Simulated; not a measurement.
Input file for the program: R-CCSD(T)/aug-cc-pV(D+d)Z on SiH4 (SMILES [SiH4]) with ghost functions, monomers drawn apart or pushed together. Files ending in .json are basis or fitting sets from the Basis Set Exchange.

Input:
```yaml
crystal:
  periodic: [false, false, false]
  atoms:
    - {symbol: Si, position_ang: [-0.17894057, -0.14022198, 0.27364835]}
    - {symbol: H, position_ang: [-1.13385649, -0.88963971, 1.11926127]}
    - {symbol: H, position_ang: [-0.32352434, 1.31513495, 0.49873643]}
    - {symbol: H, position_ang: [-0.51249443, -0.41717437, -1.14717978]}
    - {symbol: H, position_ang: [1.20733477, -0.58065471, 0.52665788]}
basis:
  gaussian:
    orbitals: aug-cc-pV_D+d_Z.json
    ghost_atoms:
      - {symbol: C, position_ang: [-0.27828182, -0.43517336, 3.76525957]}
      - {symbol: O, position_ang: [0.40573289, 0.46149761, 2.89794186]}
      - {symbol: H, position_ang: [-0.16344180, -0.15178884, 4.81631319]}
      - {symbol: H, position_ang: [0.17115193, -1.41592565, 3.61933868]}
      - {symbol: H, position_ang: [-1.34425304, -0.50398078, 3.52582913]}
      - {symbol: H, position_ang: [0.02650164, 1.34069593, 2.99540450]}
magnetization: {spin_polarized: false}
correlation: {method: ccsd_t, electrons: outside_noble_gas}
scf: {lower_state_search: off}
```

Question: Give the final energy of this run.

Answer: -291.4075 hartree (reference determinant -291.2505, T1 diagnostic 0.011).

Question: How many basis functions does it have, and what does it roughly cost on one machine?

Answer: 150 functions; roughly 10 core-seconds.
